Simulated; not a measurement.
CeO₂ (fluorite, Fm-3m), the unnamed program at the r²SCAN level (PAW), all energies at zero smearing, with the estimated change up to a 700 eV cutoff added, with one set of potentials and settings (totals compare only within such a set). Cell of 3 atoms (1 Ce, 2 O): -7732.950 eV.

```csv
element,reference phase,E (eV/atom)
Ce,"Fm-3m, 1 atoms in the cell",-6589.8439
O,"C2/m, 4 atoms in the cell, spin-polarised",-566.0346
```

Formation energy per atom, worked out: (-7732.950 − 1×(-6589.8439) − 2×(-566.0346))/3 = -3.679 eV/atom (-355 kJ per mol of atoms), at 0 K, without zero-point energy or fitted corrections.

Measured, for comparison: ΔH_f (eV/atom) -3.76 [room temperature; 298 K; as given in CRC Handbook of Chemistry and Physics, Standard Thermodynamic Properties of Chemical Substances] against -3.68. The calculation is for a static lattice.

Symmetry was held in the r²SCAN relaxation. The run is not spin-polarised. The 4f shell is in the valence. No Hubbard U is applied. The references are the lowest solids computed at this level, not always the standard phases (solids in place of the gases). Scalar-relativistic: spin–orbit coupling is off unless named, which matters more the heavier the elements.

Potentials: the earlier of the program's two PAW sets. The files were generated under PBE; for other functionals the program regenerates the frozen cores, and for LDA and PBEsol the local potential too.
